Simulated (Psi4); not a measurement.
# CH5FSi (SMILES C[SiH2]F) at BHLYP/6-311+G(d,p)

What is the vertical electron affinity of CH5FSi at BHLYP/6-311+G**? Input form: a Python script.

The results are computed with Psi4 1.11.

1 further run of the same task is left out (it didn't finish).

## 1. The molecule

The species is CH5FSi (8 atoms), meant as a singlet with charge 0. As SMILES, `C[SiH2]F`. The shape is that of a PBE0-D4/def2-TZVP optimisation.

Bond lengths: C1–Si2 1.853 Å, Si2–F3 1.604 Å, C1–H4 1.092 Å, C1–H5 1.094 Å, C1–H6 1.092 Å, Si2–H7 1.485 Å, Si2–H8 1.485 Å. Some angles: C1–Si2–F3 109.4°, C1–Si2–H7 111.5°, C1–Si2–H8 111.5°, F3–Si2–H7 107.3°, F3–Si2–H8 107.3°, Si2–C1–H4 111.0°, Si2–C1–H5 110.1°, Si2–C1–H6 111.1°, H7–Si2–H8 109.7°, H4–C1–H5 108.1°.

## 2. The energy at BHLYP/6-311+G(d,p)

Contents of run.py:

```python
import psi4

psi4.set_memory('1600 MB')
psi4.set_num_threads(1)
psi4.set_output_file('run.log', False)

molecule = psi4.geometry("""
0 1
C     -0.98530320     1.32337521    -0.82581032
Si     0.84735319    -1.21320417     0.74681976
F      3.67835190    -1.22756609    -0.33788303
H     -1.06278197     1.02517642    -2.86690350
H     -2.92283940     1.34775267    -0.10676953
H     -0.14588686     3.17530681    -0.46940797
H      1.01799546    -0.79519675     3.51621340
H     -0.25265638    -3.74392540     0.23810549
units bohr
symmetry c1
""")

psi4.set_options({
    'basis': '6-311+G**',
    'puream': True,
    'e_convergence': 1e-09,
    'd_convergence': 1e-08,
    'scf_type': 'pk',
    'dft_radial_points': 99,
    'dft_spherical_points': 590,
})

E, wfn = psi4.energy("bhhlyp", return_wfn=True)
psi4.oeprop(wfn, "MAYER_INDICES", "MULLIKEN_CHARGES", "LOWDIN_CHARGES")
print(f'total energy {E:.8f} hartree = {E * 27.211386:.5f} eV')
```

On the command line:

```bash
python run.py
```

run.log:

```text
[...]
  Running in c1 symmetry.
[...]
  Nuclear repulsion =  115.959115480258006
[...]
  Multiplicity = 1
[...]
  Nalpha       = 17
  Nbeta        = 17
[...]
    Number of basis functions: 104
[...]
   @RKS iter   1:  -430.29847081545972   -4.74666e-01   6.71249e-03 ADIIS/DIIS
[...]
   @RKS iter  10:  -430.50040136843836   -7.16227e-12   3.51217e-09 DIIS
[...]
    Orbital Energies [Eh]
    ---------------------
    Doubly Occupied:
       1A    -67.165262     2A    -25.285763     3A    -10.575001
       4A     -5.635533     5A     -3.902105     6A     -3.898861
       7A     -3.898484     8A     -1.342141     9A     -0.818405
      10A     -0.634313    11A     -0.538226    12A     -0.536628
      13A     -0.518192    14A     -0.485584    15A     -0.477258
      16A     -0.396806    17A     -0.391219
[...]
  @RKS Final Energy:  -430.50040136843836
   => Energetics <=
    Nuclear Repulsion Energy =            115.9591154802580064
    One-Electron Energy =                -825.5851442878415583
    Two-Electron Energy =                 299.1124040769001908
    DFT Exchange-Correlation Energy =     -19.9867766377549749
    Empirical Dispersion Energy =           0.0000000000000000
    VV10 Nonlocal Energy =                  0.0000000000000000
    Total Energy =                       -430.5004013684383608
[...]
 Multipole Moments:
 ------------------------------------------------------------------------------------
     Multipole            Electronic (a.u.)      Nuclear  (a.u.)        Total (a.u.)
 ------------------------------------------------------------------------------------
 L = 1.  Multiply by 2.5417464519 to convert [e a0] to [Debye]
 Dipole X            :          5.1798522           -5.9361325           -0.7562803
 Dipole Y            :         -2.1264119            2.3560106            0.2295988
 Dipole Z            :         -0.0930059            0.1798230            0.0868171
 Magnitude           :                                                    0.7951181
[...]
  Mulliken Charges: (a.u.)
   Center  Symbol    Alpha    Beta     Spin     Total
       1     C     3.38282  3.38282  0.00000 -0.76564
       2    SI     6.53863  6.53863  0.00000  0.92275
       3     F     4.66767  4.66767  0.00000 -0.33534
       4     H     0.41616  0.41616  0.00000  0.16769
       5     H     0.42119  0.42119  0.00000  0.15762
       6     H     0.41614  0.41614  0.00000  0.16771
       7     H     0.57869  0.57869  0.00000 -0.15737
       8     H     0.57870  0.57870  0.00000 -0.15740
   Total alpha = 17.00000, Total beta = 17.00000, Total charge = -0.00000
[...]
```

On the terminal:

```text
total energy -430.50040137 hartree = -11714.51259 eV
```

It took 12 s on 1 thread of Intel Xeon 6975P-C (Granite Rapids), shared host; peak memory 0.67 GiB.

## 3. The doublet anion, same level

Contents of ch5fsi.py:

```python
import psi4

psi4.set_memory(1600000000)
psi4.set_num_threads(1)
psi4.core.set_output_file('ch5fsi.out', False)

m = psi4.geometry("""
-1 2
C     -0.98530320     1.32337521    -0.82581032
Si     0.84735319    -1.21320417     0.74681976
F      3.67835190    -1.22756609    -0.33788303
H     -1.06278197     1.02517642    -2.86690350
H     -2.92283940     1.34775267    -0.10676953
H     -0.14588686     3.17530681    -0.46940797
H      1.01799546    -0.79519675     3.51621340
H     -0.25265638    -3.74392540     0.23810549
units au
symmetry c1
no_reorient
no_com
""")

psi4.set_options({
    'basis': '6-311+G**',
    'reference': 'uks',
    'puream': True,
    'e_convergence': 1e-09,
    'd_convergence': 1e-08,
    'scf_type': 'pk',
    'dft_radial_points': 99,
    'dft_spherical_points': 590,
    'maxiter': 200,
})

e_tot, wfn = psi4.energy('BHHLYP', molecule=m, return_wfn=True)
psi4.oeprop(wfn, 'MAYER_INDICES', 'WIBERG_LOWDIN_INDICES', 'MULLIKEN_CHARGES', title='BHHLYP')
print('E =', round(e_tot, 9))
```

On the command line:

```bash
python ch5fsi.py
```

ch5fsi.out:

```text
[...]
  Running in c1 symmetry.
[...]
  Nuclear repulsion =  115.959115480258006
[...]
  Multiplicity = 2
[...]
  Nalpha       = 18
  Nbeta        = 17
[...]
    Number of basis functions: 104
[...]
   @UKS iter   1:  -430.11532665432048   -2.91517e-01   7.62742e-03 DIIS/ADIIS
[...]
   @UKS iter  20:  -430.45735452447849   -1.16643e-10   9.38074e-09 DIIS
[...]
   @S^2 Observed:                7.502103105E-01
[...]
    Orbital Energies [Eh]
    ---------------------
    Alpha Occupied:
       1A    -67.016765     2A    -25.150244     3A    -10.415080
       4A     -5.487237     5A     -3.753924     6A     -3.750568
       7A     -3.749965     8A     -1.207825     9A     -0.662254
      10A     -0.495555    11A     -0.402077    12A     -0.400915
      13A     -0.376437    14A     -0.329951    15A     -0.319495
      16A     -0.251119    17A     -0.240494    18A      0.070263
    Alpha Virtual:
      19A      0.137247    20A      0.145313    21A      0.147469
      22A      0.182308    23A      0.197500    24A      0.202248
      25A      0.230861    26A      0.254296    27A      0.260240
[...]
  @UKS Final Energy:  -430.45735452447849
   => Energetics <=
    Nuclear Repulsion Energy =            115.9591154802580064
    One-Electron Energy =                -830.5298993965951695
    Two-Electron Energy =                 304.1535856692643165
    DFT Exchange-Correlation Energy =     -20.0401562774056181
    Empirical Dispersion Energy =           0.0000000000000000
    VV10 Nonlocal Energy =                  0.0000000000000000
    Total Energy =                       -430.4573545244784896
[...]
 Multipole Moments:
 ------------------------------------------------------------------------------------
     Multipole            Electronic (a.u.)      Nuclear  (a.u.)        Total (a.u.)
 ------------------------------------------------------------------------------------
 L = 1.  Multiply by 2.5417464519 to convert [e a0] to [Debye]
 Dipole X            :        -34.6062828           35.6901234            1.0838406
 Dipole Y            :         18.7224616          -19.0835882           -0.3611266
 Dipole Z            :         -2.8501629            2.7709053           -0.0792575
 Magnitude           :                                                    1.1451657
[...]
  Mulliken Charges: (a.u.)
   Center  Symbol    Alpha    Beta     Spin     Total
       1     C     1.27205  3.35947 -2.08742  1.36848
       2    SI     9.59371  6.52810  3.06560 -2.12181
       3     F     4.65055  4.67756 -0.02701 -0.32811
       4     H     0.46418  0.42225  0.04192  0.11357
       5     H     0.43713  0.41379  0.02333  0.14908
       6     H     0.46401  0.42217  0.04184  0.11382
       7     H     0.55918  0.58831 -0.02913 -0.14749
       8     H     0.55920  0.58834 -0.02914 -0.14754
   Total alpha = 18.00000, Total beta = 17.00000, Total charge = -1.00000
[...]
```

The script printed:

```text
E = -430.457354524
```

Wall time 32 s (1 thread of Intel Xeon 6975P-C (Granite Rapids), shared host); peak memory 0.67 GiB.

## 4. Summary of results

At BHLYP/6-311+G**:

| quantity | value |
| --- | --- |
| singlet CH5FSi: total energy | -430.50040 Eh |
| singlet CH5FSi: dipole moment | 2.02 D |
| singlet CH5FSi: HOMO energy | -10.65 eV |
| singlet CH5FSi: LUMO energy | 0.48 eV |
| singlet CH5FSi: HOMO–LUMO gap | 11.13 eV |
| doublet anion: total energy | -430.45735 Eh |
| doublet anion: HOMO energy (highest over α and β) | 1.91 eV |
| doublet anion: LUMO energy (lowest over α and β) | 3.68 eV |
| doublet anion: ⟨S²⟩ | 0.750 |
| vertical electron affinity (to the doublet anion) | -1.171 eV |

The anion lies 1.17 eV (113 kJ/mol) above the neutral: the electron isn't bound at this level, and such a value depends on the basis. Mulliken charges (doublet anion) run from -2.12 on Si2 to +1.37 on C1; in a basis this large or diffuse they mean little. The HOMO (doublet anion) lies at positive energy, 1.91 eV; only total energies tell whether the electron is bound.
